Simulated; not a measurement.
## C4H4N, SMILES C=[C]CC#N: a ladder of methods at one geometry, step by step

With the DFT code, driven from Python.

Typed at the interpreter:
```pycon
>>> from pathlib import Path
>>> import dft as az
>>> import numpy as np
>>> system = (
...     az.Crystal.molecule()
...     .atom('C', (-1.3006, 0.5486, -1.0466))
...     .atom('C', (-0.2725, 0.7055, -0.2119))
...     .atom('C', (0.4572, -0.466, 0.3645))
...     .atom('C', (1.5292, 0.0122, 1.2387))
...     .atom('N', (2.3771, 0.3895, 1.9303))
...     .atom('H', (-1.806, 1.4212, -1.445))
...     .atom('H', (-1.6409, -0.4417, -1.3346))
...     .atom('H', (-0.2421, -1.0935, 0.9566))
...     .atom('H', (0.8988, -1.0758, -0.4519))
... )
>>> calc = system.calculation().basis(gaussian='def2-SVP').spin('collinear', total=1)
>>> print('functional    E (Ha)        dipole (D)   HOMO (eV)  LUMO (eV)')
functional    E (Ha)        dipole (D)   HOMO (eV)  LUMO (eV)
>>> for name in ['pbe', 'r2scan0', 'b3lyp', 'pbe0', 'cam_b3lyp']:
...     data = calc.functional(name).forces().orbitals().run(threads=1, runs_dir='runs').report
...     lines = Path(data['orbitals_path']).read_text().splitlines()
...     field_of = lambda key: [line.split('=')[1].strip() for line in lines if line.startswith(key)]
...     orbitals = [(27.211386 * float(e), s, float(n)) for e, s, n in zip(field_of('Ene='), field_of('Spin='), field_of('Occup='))]
...     homo = max(e for e, _, n in orbitals if n > 0.5)
...     lumo = min(e for e, _, n in orbitals if n < 0.5)
...     dipole = 4.803205 * np.linalg.norm(data['charge_distribution']['dipole_moment_e_ang'])
...     print(f'{name:10s} {data["free_energy_ev"] / 27.211386246:14.6f} {dipole:9.3f} {homo:11.3f} {lumo:10.3f}')
...
pbe           -209.025117     4.148      -6.492     -3.988
r2scan0       -209.139593     4.372      -8.254     -2.280
b3lyp         -209.294388     4.193      -7.721     -3.239
pbe0          -209.040173     4.275      -8.026     -2.748
cam_b3lyp     -209.174968     4.220      -9.337     -1.728
```

Reading the output:
- Total energies depend on the basis set; only differences at equal settings carry meaning.
- The geometry is a force-field or estimated start, not a minimum of this method, and the basis set is short of its limit. A lower total doesn't mark the better method: functionals have no common bound, and MP2 and coupled cluster aren't variational.
- The species is open-shell (spin multiplicity 2).
- The expectation value of S² is noticeably off S(S+1) in at least one run, so that state is spin-contaminated.
- b3lyp holds the VWN-RPA fit, as in Gaussian; the form of ORCA and Turbomole is b3lyp5.
- Levels such as HOMO and LUMO are orbital energies: with these approximate functionals they aren't the ionisation energy and electron affinity, and their gap isn't the fundamental gap.
- Run time: 16 s on 1 thread of Intel(R) Xeon(R) Processor @ 2.30GHz (shared host), peak memory 0.37 GiB.
